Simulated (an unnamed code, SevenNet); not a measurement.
For InSe (R3m, No. 160), the machine-learned potential SevenNet-l3i5 (trained on PBE and PBE+U data) gives:

```
Quantity               Result
-------------------  --------
lattice parameter a   4.092 Å
c axis length        29.372 Å
```

Task: What does r²SCAN+rVV10 (unnamed code, PAW) give for the same quantities?

Result: 
- lattice constant a: 4.019 Å (shrinks by 1.8 %)
- lattice parameter c: 25.265 Å (drops by 14 %)

Changes are worked out from the printed values.

Unless a cell is named, each level is at its own relaxed cell (SevenNet-l3i5 35.50, r²SCAN+rVV10 29.46 Å³/atom).

Caveats: both levels keep the same Se–In–In–Se layers and stacking, and SevenNet-l3i5's longer c is mostly a wider gap between layers, as expected from PBE training data without a dispersion correction. The unnamed code's density-functional and Hartree–Fock values are scalar-relativistic unless marked +SOC, with PAW data made under PBE.
